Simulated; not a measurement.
# AlClH3N: molecular dynamics, part 2 of 2

Aim: follow the molecule's vibrations and see whether its bonds hold. The start is relaxed first. Runs: 100 steps of 0.5 fs at constant energy, with velocities drawn for 500 K; 40 steps of 2 fs under a Langevin thermostat at 300 K; 100 steps of 0.5 fs under a Nosé-Hoover thermostat at 1000 K.

RKS B3LYP-D4/cc-pVDZ.

### Step 9. Positions and forces

Positions (Å) and forces (eV/Å):

```xyz
6
time_fs=10.0 T=112 dE=0.1283
Al   -0.053    0.059   -0.026    1.303   -0.046   -0.102
Cl   -0.077   -0.393    2.048   -0.033   -0.026    0.231
H     1.285    0.237   -0.833    0.129    0.155    0.149
N    -1.550   -0.020   -0.892   -1.923   -0.318    0.260
H    -2.360   -0.340   -0.316    0.454    0.454   -0.902
H    -1.834    0.322   -1.813    0.070   -0.220    0.364
6
time_fs=20.0 T=156 dE=0.1015
Al   -0.035    0.078   -0.027    0.123   -0.192   -0.421
Cl   -0.083   -0.391    2.040    0.031   -0.044    0.310
H     1.318    0.257   -0.807    0.033    0.173    0.082
N    -1.583   -0.051   -0.886   -1.878    0.015    0.066
H    -2.462   -0.352   -0.392    1.150    0.366   -0.427
H    -1.905    0.415   -1.749    0.541   -0.319    0.390
6
time_fs=30.0 T=134 dE=0.1226
Al   -0.010    0.087   -0.042   -1.124   -0.288   -0.244
Cl   -0.086   -0.387    2.042    0.095   -0.030    0.090
H     1.380    0.444   -0.709   -0.208    0.026   -0.053
N    -1.643   -0.079   -0.877    1.313    0.228    0.614
H    -2.523   -0.308   -0.395    0.461    0.320   -0.485
H    -1.736    0.423   -1.760   -0.536   -0.255    0.079
6
time_fs=40.0 T=158 dE=0.1037
Al   -0.020    0.089   -0.062   -0.607    0.084    0.487
Cl   -0.090   -0.382    2.049    0.136    0.005   -0.281
H     1.298    0.679   -0.698   -0.096   -0.167   -0.086
N    -1.621   -0.079   -0.851    0.765    0.497   -0.990
H    -2.536   -0.188   -0.470   -0.645   -0.370    0.970
H    -1.812    0.255   -1.798    0.447   -0.050   -0.101
6
time_fs=50.0 T=122 dE=0.1493
Al   -0.047    0.096   -0.061    0.792    0.328    0.798
Cl   -0.096   -0.376    2.049    0.114    0.038   -0.284
H     1.165    0.757   -0.787    0.303   -0.106   -0.009
N    -1.587   -0.049   -0.848    0.965    0.186   -0.605
H    -2.360   -0.255   -0.274   -1.629   -0.435    0.301
H    -1.727    0.039   -1.841   -0.545   -0.010   -0.202
6
time_fs=60.0 T=126 dE=0.1290
Al   -0.045    0.119   -0.036    0.577    0.315   -0.251
Cl   -0.104   -0.367    2.040    0.122    0.017    0.082
H     1.185    0.702   -0.855   -0.002   -0.144    0.299
N    -1.589   -0.023   -0.852   -1.212   -0.561    0.097
H    -2.391   -0.421   -0.367    0.005    0.049    0.562
H    -1.876   -0.139   -1.810    0.510    0.324   -0.789
6
time_fs=70.0 T=132 dE=0.1284
Al   -0.037    0.152   -0.014   -1.146   -0.220   -0.825
Cl   -0.107   -0.358    2.036    0.075   -0.022    0.440
H     1.284    0.564   -0.742    0.089    0.113   -0.020
N    -1.663   -0.030   -0.854    1.122   -0.086    1.309
H    -2.399   -0.532   -0.322    0.365    0.397   -0.935
H    -1.702   -0.072   -1.868   -0.506   -0.183    0.031
6
time_fs=80.0 T=82 dE=0.1775
Al   -0.060    0.183   -0.024   -0.452   -0.566    0.094
Cl   -0.104   -0.346    2.045    0.031    0.066    0.191
H     1.379    0.504   -0.610   -0.349    0.165   -0.158
N    -1.667   -0.041   -0.814   -0.657   -0.603   -1.093
H    -2.504   -0.599   -0.532    1.044    0.644    0.419
H    -1.777   -0.018   -1.845    0.383    0.293    0.545
```

On run 2: Against a set 300 K the second half averages 149 K with a spread of 31 K; 19 meV/atom has gone into potential energy, and a thermostat that acts over some 1000 fs has not made it up in 80 fs. A step of 2 fs is long for atoms as light as 1 u, and this run prints no conserved energy by which to check it. The bonding pattern survives the run.

### Step 10. Run 3

100 steps of 0.5 fs under a Nosé-Hoover thermostat at 1000 K, from the relaxed start.

input.yaml

```yaml
crystal:
  periodic: [false, false, false]
  atoms:
    - { symbol: Al, position_ang: [-0.032015, 0.040401, -0.032506] }
    - { symbol: Cl, position_ang: [-0.077075, -0.392962, 2.061829] }
    - { symbol: H, position_ang: [1.326431, 0.374411, -0.749903] }
    - { symbol: "N", position_ang: [-1.585604, 0.000728, -0.891472] }
    - { symbol: H, position_ang: [-2.483393, -0.211249, -0.464547] }
    - { symbol: H, position_ang: [-1.703444, 0.188671, -1.883401] }
basis:
  gaussian: { orbitals: cc-pVDZ }
hamiltonian:
  xc: b3lyp
  dispersion: d4
md:
  timestep: 0.5
  n_steps: 100
  ensemble: nvt_nose_hoover
  temperature: 1000.0
  initial_velocities: maxwell_boltzmann
  seed: 787456
  nose_hoover: { tau: 50.0, chain_length: 5 }
```

Command:

```
$ dft run input.yaml --threads 1 --pin off --max-ram 2048MiB --backend cpu --events-out ev --progress --plain --runs-dir out
```

What it wrote, cut to the lines that bear on the results:

```text
Warning: RAYON_NUM_THREADS=1 ignored (pool sized by the plan → 1); use --threads N
[...]
Functional definition: B3LYP
[...]
718 factors; integrals over basis functions are off by at most 3.8e-4 eV
[...]
mean field -20662.26452676 eV, -759.3242159726 hartree, gradient 8.7e-6 eV, S^2 0.000000; 0 other end points of the search recorded, 0 dependent functions left out
[...]
reference -20662.26476399 eV, -759.3242246906 hartree; 20, 20 occupied and 45, 45 virtual orbitals, 718 factors
md step     0: t =     0.00 fs  T =  1000.0 K  F+E_penalty+E_count = -20662.42376935 eV  E_kin = 0.517040 eV  conserved = -20661.90672935 eV  (24 SCF iters)
[...]
md step    12: t =     6.00 fs  T =   675.8 K  F+E_penalty+E_count = -20662.25441581 eV  E_kin = 0.349422 eV  conserved = -20661.90576160 eV  (28 SCF iters, 3 dispersion substeps)
[...]
md step    24: t =    12.00 fs  T =   370.3 K  F+E_penalty+E_count = -20662.09252458 eV  E_kin = 0.191468 eV  conserved = -20661.90508593 eV  (28 SCF iters, 3 dispersion substeps)
[...]
md step    36: t =    18.00 fs  T =   358.7 K  F+E_penalty+E_count = -20662.08328327 eV  E_kin = 0.185446 eV  conserved = -20661.90628469 eV  (28 SCF iters, 3 dispersion substeps)
[...]
md step    48: t =    24.00 fs  T =   396.0 K  F+E_penalty+E_count = -20662.09446333 eV  E_kin = 0.204748 eV  conserved = -20661.90607899 eV  (28 SCF iters, 3 dispersion substeps)
md step    49: t =    24.50 fs  T =   411.4 K  F+E_penalty+E_count = -20662.10110753 eV  E_kin = 0.212705 eV  conserved = -20661.90583738 eV  (29 SCF iters, 3 dispersion substeps)
md step    50: t =    25.00 fs  T =   422.1 K  F+E_penalty+E_count = -20662.10508044 eV  E_kin = 0.218237 eV  conserved = -20661.90541437 eV  (28 SCF iters, 3 dispersion substeps)
```

### Step 11. The log goes on: dynamics from the start

The log, continued, cut to the lines that bear on the results:

```text
md step    51: t =    25.50 fs  T =   440.2 K  F+E_penalty+E_count = -20662.11290116 eV  E_kin = 0.227587 eV  conserved = -20661.90509156 eV  (29 SCF iters, 3 dispersion substeps)
[...]
md step    63: t =    31.50 fs  T =   655.1 K  F+E_penalty+E_count = -20662.20117839 eV  E_kin = 0.338688 eV  conserved = -20661.90516780 eV  (28 SCF iters, 3 dispersion substeps)
[...]
md step    75: t =    37.50 fs  T =   669.2 K  F+E_penalty+E_count = -20662.17569336 eV  E_kin = 0.345981 eV  conserved = -20661.90589329 eV  (27 SCF iters, 3 dispersion substeps)
[...]
md step    87: t =    43.50 fs  T =   593.2 K  F+E_penalty+E_count = -20662.10677770 eV  E_kin = 0.306717 eV  conserved = -20661.90586199 eV  (27 SCF iters, 3 dispersion substeps)
[...]
md step    99: t =    49.50 fs  T =   216.8 K  F+E_penalty+E_count = -20661.88660107 eV  E_kin = 0.112077 eV  conserved = -20661.90461084 eV  (28 SCF iters, 3 dispersion substeps)
[...]
md step   100: t =    50.00 fs  T =   249.9 K  F+E_penalty+E_count = -20661.90262705 eV  E_kin = 0.129198 eV  conserved = -20661.90484610 eV  (25 SCF iters, 3 dispersion substeps)
Total energy: -20661.90286185 eV, -759.3109250324 hartree
Atom 0 at     0.060100     0.083344    -0.022305 Å, force    -0.844548    -0.422296    -0.709402 eV/Å
Atom 1 at    -0.152972    -0.388781     1.958320 Å, force     0.357320    -0.184359     1.954716 eV/Å
Atom 2 at     1.209503    -0.099498    -0.960964 Å, force     1.254737     0.327256    -0.548364 eV/Å
Atom 3 at    -1.572984    -0.019931    -0.671136 Å, force    -1.125112    -0.356003    -1.473098 eV/Å
Atom 4 at    -2.283853    -0.550443    -0.120540 Å, force     0.455356     0.766760    -0.822195 eV/Å
Atom 5 at    -1.757912    -0.007676    -1.710892 Å, force    -0.097754    -0.131359     1.598343 eV/Å
Dipole moment:    -0.054356     0.105909    -0.352843 e Å
```

Run time: 4 min. Hardware: 1 thread of Arm Neoverse V1, shared host; peak memory 0.12 GiB.

### Step 12. The trajectory

The trajectory, every 4 steps (energies from step 0):

```
time (fs)  T (K)  potential energy change (meV/atom)  conserved energy change (meV/atom)
      0.0   1000                                 0.0                                0.00
      2.0    830                                14.8                                0.23
      4.0    737                                22.9                                0.19
      6.0    676                                28.2                                0.16
      8.0    637                                31.7                                0.20
     10.0    617                                33.5                                0.07
     12.0    370                                55.2                                0.27
     14.0    314                                60.1                                0.14
     16.0    269                                64.3                                0.26
     18.0    359                                56.7                                0.07
     20.0    297                                62.6                                0.20
     22.0    255                                66.6                                0.28
     24.0    396                                54.9                                0.11
     26.0    475                                49.1                                0.27
     28.0    653                                34.6                                0.06
     30.0    608                                40.1                                0.27
     32.0    702                                33.4                                0.20
     34.0    797                                27.0                                0.11
     36.0    728                                34.9                                0.19
     38.0    628                                45.3                                0.17
     40.0    489                                59.1                                0.32
     42.0    584                                52.2                                0.14
     44.0    566                                55.7                                0.20
     46.0    459                                66.6                                0.15
     48.0    263                                84.9                                0.29
     50.0    250                                86.9                                0.31
```

time (fs), T (K) and a bar:
```
      0.0       1000 ##############################
      2.0        830 #######################
      4.5        737 ####################
      6.5        641 ################
      8.5        660 #################
     11.0        489 ##########
     13.0        318 ###
     15.0        299 ##
     17.5        329 ####
     19.5        334 ####
     21.5        237 
     24.0        396 ######
     26.0        475 #########
     28.5        657 #################
     30.5        605 ##############
     32.5        749 ####################
     35.0        755 ####################
     37.0        699 ##################
     39.0        538 ############
     41.5        550 ############
     43.5        593 ##############
     45.5        488 ##########
     48.0        263 #
     50.0        250
```

### Step 13. Snapshots as a file

Extended XYZ, with forces in eV/Å:

```xyz
6
time_fs=6.0 T=676 dE=0.1694
Al   -0.012    0.031   -0.069    1.178    0.680    0.310
Cl   -0.093   -0.393    2.072    0.027    0.009   -0.570
H     1.434    0.622   -0.682   -1.004   -0.586    0.306
N    -1.589   -0.017   -0.874    0.372   -0.349    1.371
H    -2.391   -0.078   -0.249   -0.199   -0.091   -0.261
H    -1.834    0.279   -1.785   -0.375    0.336   -1.156
6
time_fs=12.5 T=335 dE=0.3499
Al    0.022    0.029   -0.103   -1.097   -0.025    1.543
Cl   -0.110   -0.392    2.076    0.100   -0.006   -0.916
H     1.277    0.714   -0.537    1.129    0.236   -0.622
N    -1.592   -0.037   -0.845   -1.425    0.860   -0.712
H    -2.328    0.036   -0.115    0.337   -0.324   -0.540
H    -2.005    0.387   -1.724    0.956   -0.740    1.246
6
time_fs=19.0 T=362 dE=0.3399
Al    0.046    0.030   -0.117   -0.098    0.759    1.075
Cl   -0.126   -0.392    2.071    0.212    0.001   -1.004
H     1.386    0.813   -0.569   -0.375   -0.595   -0.104
N    -1.609   -0.048   -0.812    0.280    0.408   -0.435
H    -2.276    0.030   -0.054   -0.469   -0.245    0.235
H    -2.018    0.420   -1.631    0.450   -0.327    0.233
6
time_fs=25.0 T=422 dE=0.3187
Al    0.064    0.039   -0.115   -0.240    0.633    0.804
Cl   -0.139   -0.391    2.055    0.322    0.018   -0.824
H     1.442    0.745   -0.664   -0.680   -0.627    0.101
N    -1.619   -0.053   -0.776    1.573   -0.677    1.685
H    -2.301   -0.066   -0.018   -0.219   -0.068   -0.293
H    -1.942    0.401   -1.582   -0.755    0.721   -1.473
6
time_fs=31.0 T=621 dE=0.2384
Al    0.078    0.055   -0.101   -2.001   -0.392    1.357
Cl   -0.149   -0.391    2.031    0.433    0.029   -0.388
H     1.342    0.490   -0.763    1.044    0.245   -0.600
N    -1.605   -0.058   -0.729   -0.581    0.843   -1.108
H    -2.401   -0.197   -0.075    0.699    0.120   -0.628
H    -1.938    0.397   -1.626    0.406   -0.845    1.367
6
time_fs=37.5 T=669 dE=0.2481
Al    0.071    0.070   -0.069    0.411   -0.275   -0.440
Cl   -0.155   -0.390    2.000    0.492   -0.005    0.386
H     1.442    0.238   -1.002   -0.879    0.030    0.729
N    -1.584   -0.052   -0.686    0.011    0.658   -1.676
H    -2.412   -0.335   -0.205   -0.452   -0.264    0.891
H    -1.918    0.281   -1.598    0.418   -0.144    0.110
6
time_fs=44.0 T=566 dE=0.3342
Al    0.066    0.080   -0.040    0.037   -0.560   -0.869
Cl   -0.157   -0.389    1.972    0.451   -0.109    1.322
H     1.308    0.010   -1.028    0.019    0.364    0.339
N    -1.574   -0.038   -0.670    0.195   -0.156    0.918
H    -2.348   -0.475   -0.183   -0.090    0.170    0.163
H    -1.806    0.143   -1.603   -0.612    0.292   -1.874
6
time_fs=50.0 T=250 dE=0.5211
Al    0.060    0.083   -0.022   -0.845   -0.422   -0.709
Cl   -0.153   -0.389    1.958    0.357   -0.184    1.955
H     1.210   -0.100   -0.961    1.255    0.327   -0.548
N    -1.573   -0.020   -0.671   -1.125   -0.356   -1.473
H    -2.284   -0.550   -0.120    0.455    0.767   -0.822
H    -1.758   -0.008   -1.711   -0.098   -0.131    1.598
```

Reading of run 3. Against a set 1000 K the second half averages 560 K with a spread of 154 K; 51 meV/atom has gone into potential energy, and a thermostat that acts over some 50 fs has not made it up in 50 fs. The conserved energy strays from its start by at most 0.36 meV/atom, 0.8 % of the mean kinetic energy, which is good for a step of 0.5 fs. The bonding pattern survives the run.

### Step 14. Summary of results

What follows sums up all 2 parts.

```
                                     quantity                                    value
                      relaxation of the start                  7 moves, 0.705 eV lower
                                run 1: length                      100 steps of 0.5 fs
      run 1: temperature, first and last step                            500 and 198 K
              run 1: temperature, second half            mean 271 K, from 145 to 397 K
         run 1: potential energy, second half  +20 meV/atom from this run's first step
    run 1: largest change of the total energy                            0.15 meV/atom
                run 1: bonds formed or broken                                        0
                                run 2: length                         40 steps of 2 fs
      run 2: temperature, first and last step                             250 and 82 K
              run 2: temperature, second half             mean 149 K, from 82 to 207 K
         run 2: potential energy, second half  +19 meV/atom from this run's first step
                run 2: bonds formed or broken                                        0
                                run 3: length                      100 steps of 0.5 fs
      run 3: temperature, first and last step                           1000 and 250 K
              run 3: temperature, second half            mean 560 K, from 208 to 802 K
         run 3: potential energy, second half  +51 meV/atom from this run's first step
run 3: largest change of the conserved energy                            0.36 meV/atom
                run 3: bonds formed or broken                                        0
```

What this shows: Mean temperatures of the second halves: 271 K, 149 K, 560 K. No bond formed or broke in any run. 50 fs on 6 atoms is far too short and small for converged averages. The nuclei move classically, without zero-point motion, which matters most for hydrogen.
